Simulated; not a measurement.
# Wurtzite GaN: Voigt–Reuss–Hill bulk modulus by level of theory

No measured value is used here.

| level (code) | value (GPa) | cell (Å³/atom) |
|---|---|---|
| LDA | 203 | 11.05 |
| PBE | 172 | 11.76 |
| PBEsol | 189 | 11.37 |
| r²SCAN | 197 | 11.37 |

Each level is taken at its own relaxed cell. Cutoffs differ between the levels. The program's density-functional and Hartree–Fock values are scalar-relativistic unless marked +SOC, with PAW data made under PBE.

The program is a first-principles code.
